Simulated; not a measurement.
**What a trial cell of NiRu relaxes into**

Theory: DFT r2SCAN, scalar-relativistic, plane waves, PAW. Cutoff 500 eV, Γ-centred k mesh, Gaussian smearing, collinear spin, first started from parallel moments.

The start puts NiRu on the rock salt structure type (Fm-3m, No. 225), with Ni in place of Na, Ru in place of Cl, at a guessed volume.

```
Ni Ru
1.0
     0.00000    2.33474    2.33474
     2.33474    0.00000    2.33474
     2.33474    2.33474    0.00000
Ni Ru
1 1
Direct
  0.00000 0.00000 0.00000
  0.50000 0.50000 0.50000
```

Cell and atoms relax at zero pressure; the relaxation can't lower the symmetry of the start. After a coarse first stage the cell is made exact in the group found at 0.06 Å.

The zero of energy is the elements' standard structures at the same level; no fitted shifts are applied.

(1) What does it relax into?

(2) What are its volume, energy, gap and moment?

Results:

(1) It keeps Fm-3m (No. 225). The result has the rock salt structure. Conventional cell: a = 4.858 Å. Around Ni lie 6 Ru at 2.43 Å; around Ru lie 6 Ni at 2.43 Å.

Space group Fm-3m (No. 225). a = 4.858 Å, b = 4.858 Å, c = 4.858 Å, α = 90.00°, β = 90.00°, γ = 90.00°
```json
{"atom": "Ni", "site": "4a", "symmetry": "m-3m", "x": "0.0000", "y": "0.0000", "z": "0.0000"}
{"atom": "Ru", "site": "4b", "symmetry": "m-3m", "x": "0.5000", "y": "0.0000", "z": "0.0000"}
```

(2) The volume per atom is 14.33 Å³ and the density is 9.25 g/cm³. The energy over the elements is 0.92 eV/atom. The gap on the 20×20×20 mesh is 0 eV (a metal), the net moment per atom is 1.41 μB and the largest site moment is 1.77 μB.

The final run used a 20×20×20 mesh on its 2-atom cell and 0.10 eV smearing. For metals, differences of a few meV/atom aren't resolved. The magnetic state reached may not be the lowest. Symmetry constrained the relaxation, so the result can be a saddle point.

Cost: 3 runs of about 1.9 core-minutes in all, on Intel Xeon 6975P-C (Granite Rapids) (shared hosts).